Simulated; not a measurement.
System: dioxosilane, SiO2 (charge 0, singlet). SMILES: O=[Si]=O
Geometry: optimised at B3LYP-D3(BJ)/def2-TZVP.

Wanted: enthalpy of formation at 298 K, in kcal/mol. Set-up: no spin-orbit coupling; 6-31G* and kin with 6d, 5d where marked; non-relativistic; valence correlation only; open shells spin-unrestricted; dispersion terms only where a functional's name holds one. Basis-set limits of correlation are two-point, X^-3; Hartree-Fock from the larger set. First-principles rows: single points at B3LYP-D3(BJ) geometries, with unscaled harmonic terms from B3LYP/6-31G* at its own minima, enthalpies of formation by atomisation with measured atoms.

```
species   coefficient  E at B3LYP/6-31G*, Eh  E at B3LYP/def2-TZVPD, Eh  H(298 K) - E, kcal/mol
--------  -----------  ------------------------------  ----------------------------------  ----------------------
O=[Si]=O           +1                      -439.92791                          -440.04629                    6.92
O atom             -2                       -75.06062                           -75.09698                       -
Si atom            -1                      -289.37173                          -289.39218                       -
```

The atoms take no thermal term, since their enthalpies of formation at 0 K are used: the result is the sum of coefficient times E, plus the molecule's thermal term, plus number times (enthalpy of formation minus H(298) - H(0)) over the atoms. Measured values of the atoms (G2/97 table in ASE), kcal/mol:

```
atom  number  enthalpy of formation of the gas at 0 K  H(298) - H(0) of the element's standard state
----  ------  ---------------------------------------  ---------------------------------------------
O          2                                    58.99                                           1.04
Si         1                                   106.60                                           0.76
```

Coupled cluster is a level with limits of its own, used here on species with T1 under 0.025 (0.045 for open shells) and stable references: CCSD(T)/CBS(aug-cc-pV(T+d)Z,aug-cc-pV(Q+d)Z). Value to compare with, CCSD(T)/CBS(aug-cc-pV(T+d)Z,aug-cc-pV(Q+d)Z): -68.9 kcal/mol. 1 Eh = 627.5095 kcal/mol.

Problem. Compute it at each level from the table, and compare with CCSD(T)/CBS(aug-cc-pV(T+d)Z,aug-cc-pV(Q+d)Z).

Solution. 
- B3LYP/6-31G*: the sum of coefficient times E is -0.43494 Eh, or -272.93 kcal/mol; the thermal terms add 6.92; the atoms' measured terms add 221.74. Result: -44.3 kcal/mol. Its difference against CCSD(T)/CBS(aug-cc-pV(T+d)Z,aug-cc-pV(Q+d)Z) is 24.6 kcal/mol.
- B3LYP/def2-TZVPD: the sum of coefficient times E is -0.46015 Eh, or -288.75 kcal/mol; the thermal terms add 6.92; the atoms' measured terms add 221.74. Result: -60.1 kcal/mol. Its difference against CCSD(T)/CBS(aug-cc-pV(T+d)Z,aug-cc-pV(Q+d)Z) is 8.8 kcal/mol.
